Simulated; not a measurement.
## What each rung costs, and what it gives

The pair of CH₄O (SMILES CO, atoms 1–6) and CO (SMILES [C-]#[O+], atoms 7–8), both closed shells, in one local arrangement (a lower one may exist), relaxed at PBE0-D4/def2-TZVP:

| atom | x (Å) | y (Å) | z (Å) |
| --- | --- | --- | --- |
| C1 | -0.6949 | 0.0193 | -1.1321 |
| O2 | 0.1552 | 0.9966 | -0.5846 |
| H3 | -1.1784 | 0.4605 | -2.0047 |
| H4 | -1.4809 | -0.2933 | -0.4322 |
| H5 | -0.1492 | -0.8741 | -1.4629 |
| H6 | 0.5773 | 0.6257 | 0.1956 |
| C7 | 1.2406 | -0.2850 | 2.2003 |
| O8 | 1.5303 | -0.6497 | 3.2205 |

Interaction energies are counterpoise-corrected; the time is that of the whole pair.

Basis: as named in each row; cores frozen in the correlated methods. B3LYP uses VWN-RPA correlation. Extrapolation: Hartree–Fock as exp(−7.88 √X), correlation as X^−2.97.

Times are rough, for one single point on 4 threads of a shared host (Arm Neoverse V1).

The estimate by CCSD(T) at an estimated basis limit (MP2 extrapolated from triple and quadruple zeta, plus CCSD(T) − MP2 in triple zeta) is -8.1 kJ/mol.

```tsv
method	basis	time (s)	interaction energy (kJ/mol)	method less estimate
HF	STO-3G	under 1	-1.3	6.8
PBE-D4	STO-3G	under 1	-11.9	-3.9
SPW92	def2-SVP	under 1	-16.0	-7.9
B3LYP-D4	6-31G	under 1	-11.1	-3.0
PBE-D4	def2-SVP	under 1	-10.6	-2.6
PBE0-D4	def2-SVP	under 1	-9.2	-1.1
revPBE-D4	def2-TZVPPD	1	-7.3	0.7
CCSD(T)	def2-SVP	1	-4.6	3.5
PBE-D4	def2-TZVPPD	1	-10.4	-2.3
BLYP-D4	def2-TZVPPD	1	-7.9	0.2
PBE0-D4	def2-TZVPPD	2	-9.1	-1.0
wB97M-V	def2-SVP	2	-8.0	0.0
B3LYP-D4	def2-TZVPPD	2	-8.1	0.0
HSE06-D4	def2-TZVPPD	2	-9.1	-1.1
r2SCAN-D4	def2-TZVPPD	3	-7.8	0.3
B2PLYP	def2-TZVPPD	3	-6.6	1.4
wB97X-V	def2-TZVPPD	4	-8.0	0.1
B97M-V	def2-TZVPPD	5	-8.4	-0.4
wB97M-V	def2-TZVPPD	6	-7.6	0.4
MP2	def2-QZVPPD	11	-8.4	-0.4
CCSD(T)	def2-TZVPPD	65	-7.4	0.6
```

No T1 diagnostic of these runs exceeds 0.020.
